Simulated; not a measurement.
A nudged elastic band was laid between two geometries of FH₃OSi (6 atoms, charge 0, multiplicity 1).

Method: RKS B3LYP-D4/def2-SVP.

* movable images: 7
* climbing image: yes
* spring: 5.0 eV/Å²
* optimiser: quadratic models (default)
* start path: through a guess of the saddle point
* force threshold: 0.05 eV/Å
* iteration limit: 60
* end points: relaxed

First end point:

```xyz
6
Properties=species:S:1:pos:R:3
Si 0.153 0.027 0.166
F 0.300 0.174 1.779
H 1.510 -0.310 -0.339
H -0.380 1.294 -0.378
O -0.953 -1.142 -0.209
H -0.737 -2.059 0.000
```

Last end point:

```xyz
6
Properties=species:S:1:pos:R:3
Si -0.016 -0.027 -0.761
F 1.247 0.124 1.388
H 2.032 0.011 0.897
H -1.068 0.903 -0.113
O -0.745 -1.506 -0.458
H -1.557 -1.520 0.066
```

Task: Which bonds break or form, and what moves?

Result: Bonds broken: Si1–F2, Si1–H3. Bonds formed: F2–H3. FH3OSi becomes FH + H2OSi.

Task: What energy profile does the band end with?

Result: The forces met the threshold. The highest image is number 6 of 0 to 8, 3.62 eV above the first end and 0.48 eV above the last; the last end lies 3.14 eV above the first. The profile has 2 maxima (images 1, 6) with wells between them (image 3): this band takes more than one step, which may be the mechanism or a detour left from its start path. Neighbouring images differ by up to 1.7 eV, so the band resolves the path poorly. A vibrational analysis at the climbing image gives one clearly imaginary mode, 1206i cm⁻¹: a first-order saddle point. The orbitals stay closed-shell, which can raise the energy where a bond breaks towards radicals; this wasn't checked here.

```csv
image,path coordinate (Å),energy (eV),Si1–F2 (Å),Si1–H3 (Å),F2–H3 (Å)
0,0.00,0.00,1.63,1.49,2.49
1,0.46,0.04,1.63,1.49,2.50
2,0.92,0.04,1.63,1.48,2.53
3,1.38,0.00,1.63,1.48,2.52
4,1.84,0.45,1.63,1.47,2.12
5,2.30,2.19,1.74,1.49,1.63
6,2.76,3.62,2.00,1.65,1.18
7,3.20,3.21,2.34,2.10,0.95
8,3.64,3.14,2.50,2.63,0.93
```

Task: What is the geometry of the highest image?

Result: 
```xyz
6
Properties=species:S:1:pos:R:3
Si 0.189 -0.067 -0.333
F 1.083 0.078 1.447
H 1.655 0.051 0.419
H -0.882 0.984 -0.145
O -0.613 -1.522 -0.324
H -1.537 -1.539 -0.044
```

The band took 11 iterations and of the order of 50 core-seconds.

Time of the run: 47 s on 1 thread of AMD EPYC 9R45 96-Core Processor (Zen 5) (shared host), peak memory 0.13 GiB.
